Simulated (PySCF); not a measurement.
The aim was a calculation of F$_{4}$Si, triplet, at the geometry of the source list (a higher spin typed on purpose: for a closed-shell molecule this is an excited state) with MP2/6-31G run with PySCF.

The PySCF input:
```python
from pyscf import gto, scf, mp

mol = gto.Mole()
mol.atom = '''
F     1.53530000   -0.16180000    0.26350000
Si    0.00000000   -0.00000000    0.00000000
F    -0.31020000    1.48660000   -0.38270000
F    -0.79490000   -0.38270000    1.29400000
F    -0.43020000   -0.94220000   -1.17480000
F    -0.43020000   -0.94220000   -1.17480000
'''
mol.basis = '6-31g'
mol.spin = 2
mol.verbose = 4
mol.build()

mf = scf.UHF(mol)
mf.kernel()

pt = mp.MP2(mf)
pt.kernel()
print('E(MP2) = %.10f' % pt.e_tot)
mf.analyze()
```

What the program printed (banner, timings and long lists left out):

```
Traceback (most recent call last):
  File "input.py", line 15, in <module>
  File "site-packages/pyscf/gto/mole.py", line 2604, in build
  File "site-packages/pyscf/gto/mole.py", line 2392, in nelec
RuntimeError: Electron number 59 and spin 2 are not consistent
Note mol.spin = 2S = Nalpha - Nbeta, not 2S+1
```

**Question.** Diagnose this run.

**Answer.** The line of atom 5 was pasted twice. The program stops before any SCF cycle: `RuntimeError: Electron number 59 and spin 2 are not consistent`. Mend: delete the second copy.
```diff
-F    -0.43020000   -0.94220000   -1.17480000
```
The mended run converges to -686.84075 Eh.
